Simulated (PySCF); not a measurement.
# B2PH5 (SMILES BPB): a first try and a second

Wanted: a structure relaxation of B2PH5, HF/STO-6G (density fitting, max memory mb 1860).

The calculation is run with PySCF 2.14.0.

## 1. The system as given

B2PH5 has 8 atoms, charge 0, and is taken as a singlet. SMILES: `BPB`. All atoms were displaced at random from a relaxed shape. The run starts from this shape.

Bond lengths: B1–P2 1.855 Å, P2–B3 1.794 Å, B1–H4 0.995 Å, B1–H5 1.181 Å, P2–H6 1.263 Å, B3–H7 1.251 Å, B3–H8 1.209 Å. Angles: B1–P2–B3 125.0°, B1–P2–H6 116.9°, B3–P2–H6 117.0°, P2–B1–H4 130.5°, P2–B1–H5 106.0°, P2–B3–H7 115.7°, P2–B3–H8 123.2°, H4–B1–H5 123.5°, H7–B3–H8 120.1°.

## 2. First attempt

The input, job.py:

```python
from pyscf import gto
from pyscf.geomopt.geometric_solver import kernel as optimise

mol = gto.M(
    atom='''
B
P 1 1.8545
B 2 1.794198 1 125.03881
H 1 0.994948 2 130.53415 3 169.87538
H 1 1.1813 4 123.45946 2 -179.27371
H 2 1.262641 3 116.96926 5 172.60776
H 3 1.250884 2 115.70217 6 -6.94852
H 3 1.209019 7 120.12798 2 168.82538
''',
    charge=0,
    basis='cc-pcvdz',
    verbose=3,
    max_memory=1860,
)

mf = mol.RHF()
mf = mf.density_fit()
converged, mol_eq = optimise(mf, maxsteps=30)
print('converged:', converged)
print(mol_eq.tostring())

mf.reset(mol_eq)
mol = mol_eq
mf.kernel()
e_tot = mf.e_tot
print('E = %.10f Eh' % e_tot)
mf.analyze()
```

Launch:

```console
$ OMP_NUM_THREADS=1 python job.py
```

Standard output:

```text
pyscf.lib.exceptions.BasisNotFoundError: Basis set not found for H in cc-pcvdz
```

Run time: 0.66 s. Hardware: 1 thread of Arm Neoverse V2, shared host; peak memory 0.13 GiB.

## 3. What went wrong

The input was rejected.

The telling line is `pyscf.lib.exceptions.BasisNotFoundError: Basis set not found for H in cc-pcvdz`. The cause is that the program or basis doesn't cover what is asked for. To mend it: basis set STO-6G in place of cc-pCVDZ.

## 4. Try two

The input, calc.py:

```python
# BPB
from pyscf import gto, scf
from pyscf.geomopt.geometric_solver import kernel as optimise

mol = gto.M(
    atom='''
B
P 1 1.8545
B 2 1.794198 1 125.03881
H 1 0.994948 2 130.53415 3 169.87538
H 1 1.1813 4 123.45946 2 -179.27371
H 2 1.262641 3 116.96926 5 172.60776
H 3 1.250884 2 115.70217 6 -6.94852
H 3 1.209019 7 120.12798 2 168.82538
''',
    spin=0,
    max_memory=1860,
    verbose=3,
    basis='sto-6g',
)

mf = scf.RHF(mol)
mf = mf.density_fit()
converged, mol_eq = optimise(mf, maxsteps=100)
print('converged:', converged)
print(mol_eq.tostring())

mf.reset(mol_eq)
mol = mol_eq
mf.kernel()
e_tot = mf.e_tot
print('E(%s) = %.9f' % ('HF', e_tot))
mf.analyze()
```

Launch:

```console
$ OMP_NUM_THREADS=1 python calc.py
```

Standard output:

```text
maxiter                   100
----------------------------------------------------------
Custom engine selected.
Bonds will be generated from interatomic distances less than 1.20 times sum of covalent radii
24 internal coordinates being used (instead of 24 Cartesians)
Internal coordinate system (atoms numbered from 1):
Distance 1-2
Distance 1-4
Distance 1-5
Distance 2-3
Distance 2-6
Distance 3-7
Distance 3-8
Angle 2-1-4
Angle 4-1-5
Angle 1-2-6
Angle 3-2-6
Angle 2-3-8
Angle 7-3-8
Out-of-Plane 1-2-5-4
Out-of-Plane 2-1-3-6
Out-of-Plane 3-2-7-8
Dihedral 4-1-2-3
Dihedral 4-1-2-6
Dihedral 5-1-2-3
Dihedral 5-1-2-6
Dihedral 1-2-3-7
Dihedral 1-2-3-8
Dihedral 6-2-3-7
Dihedral 6-2-3-8
Translation-X 1-8
Translation-Y 1-8
Translation-Z 1-8
Rotation-A 1-8
Rotation-B 1-8
Rotation-C 1-8
> ===== Optimization Info: ====
> Job type: Energy minimization
> Maximum number of optimization cycles: 100
> Initial / maximum trust radius (Angstrom): 0.100 / 0.300
> Convergence Criteria:
> Will converge when all 5 criteria are reached:
>  |Delta-E| < 1.00e-06
>  RMS-Grad  < 3.00e-04
>  Max-Grad  < 4.50e-04
>  RMS-Disp  < 1.20e-03
>  Max-Disp  < 1.80e-03
> === End Optimization Info ===

[... 13 lines left out ...]
converged SCF energy = -391.641481774754
[... 23 lines left out ...]
converged SCF energy = -391.685900263016
[... 45 lines left out ...]
WARN: Even tempered Gaussians are generated as DF auxbasis for  P H B
[... 25 lines left out ...]
converged SCF energy = -391.687762866693
[... 45 lines left out ...]
WARN: Even tempered Gaussians are generated as DF auxbasis for  P H B
[... 25 lines left out ...]
converged SCF energy = -391.688793504991
[... 45 lines left out ...]
WARN: Even tempered Gaussians are generated as DF auxbasis for  P H B
[... 25 lines left out ...]
converged SCF energy = -391.691229639055
[... 45 lines left out ...]
WARN: Even tempered Gaussians are generated as DF auxbasis for  P H B
[... 25 lines left out ...]
converged SCF energy = -391.69133921036
[... 35 lines left out ...]
Converged! =D
[... 1 line left out ...]
converged: True
B           0.16097553       -0.02944073        0.16107269
P           1.89761768       -0.50517719       -0.09043722
B           2.84324655       -0.05341762        1.39523542
[... 4 lines of this table left out ...]
H           2.41525042       -0.28010018        2.44110104

WARN: Even tempered Gaussians are generated as DF auxbasis for  P H B

converged SCF energy = -391.691339781825
E(HF) = -391.691339782
**** MO energy ****
MO #1   energy= -79.8664636519943  occ= 2
MO #2   energy= -7.49712550927137  occ= 2
MO #3   energy= -7.49709257912942  occ= 2
MO #4   energy= -7.22475662017238  occ= 2
MO #5   energy= -5.09336943813943  occ= 2
MO #6   energy= -5.09334377893657  occ= 2
MO #7   energy= -5.09153228763102  occ= 2
MO #8   energy= -0.828489152715451 occ= 2
MO #9   energy= -0.65493893619348  occ= 2
MO #10  energy= -0.609808419236341 occ= 2
MO #11  energy= -0.506998295160199 occ= 2
MO #12  energy= -0.469053040204092 occ= 2
MO #13  energy= -0.420649303082211 occ= 2
MO #14  energy= -0.388968596675411 occ= 2
MO #15  energy= -0.279230604976819 occ= 2
MO #16  energy= 0.228934927896486  occ= 0
MO #17  energy= 0.261191891103055  occ= 0
MO #18  energy= 0.517819422422268  occ= 0
MO #19  energy= 0.610518223280297  occ= 0
MO #20  energy= 0.611172480274308  occ= 0
MO #21  energy= 0.771900779574464  occ= 0
MO #22  energy= 0.779202141577625  occ= 0
MO #23  energy= 0.823487249290647  occ= 0
MO #24  energy= 0.854653344698793  occ= 0
 ** Mulliken atomic charges  **
charge of    0B =      0.00363
charge of    1P =      0.27953
charge of    2B =      0.00363
charge of    3H =     -0.05260
charge of    4H =     -0.05125
charge of    5H =     -0.07908
charge of    6H =     -0.05260
charge of    7H =     -0.05125
Dipole moment(X, Y, Z, Debye):  0.24762,  0.22651, -0.53387
```

It took 6.3 s on 1 thread of Arm Neoverse V2, shared host; peak memory 0.14 GiB.

Step by step:

```csv
step,energy from the first frame kept (eV),largest force (eV/Å)
0,0.0000,11.3353
1,-1.2087,0.8478
2,-1.2038,1.2025
3,-1.2549,0.3853
4,-1.2594,0.2377
5,-1.2661,0.1580
6,-1.2711,0.2360
7,-1.2874,0.6178
8,-1.2762,0.7790
9,-1.3277,0.5393
10,-1.3537,0.0947
11,-1.3554,0.1080
12,-1.3566,0.0227
13,-1.3567,0.0151
14,-1.3567,0.0029
```

After the run. Bond lengths: B1–P2 1.818 Å, P2–B3 1.818 Å, B1–H4 1.153 Å, B1–H5 1.153 Å, P2–H6 1.367 Å, B3–H7 1.153 Å, B3–H8 1.153 Å. Angles: B1–P2–B3 108.6°, B1–P2–H6 106.9°, B3–P2–H6 106.9°, P2–B1–H4 121.0°, P2–B1–H5 120.0°, P2–B3–H7 121.1°, P2–B3–H8 120.0°, H4–B1–H5 118.9°, H7–B3–H8 118.9°.

## 5. Results

At HF/STO-6G (density fitting, max memory mb 1860):

```
               quantity          value
total energy at the end  -391.69134 Eh
          dipole moment         0.63 D
            HOMO energy       -7.60 eV
            LUMO energy        6.23 eV
          HOMO–LUMO gap       13.83 eV
```

What this shows: The optimisation took 14 steps and changed the energy by -1.357 eV. 
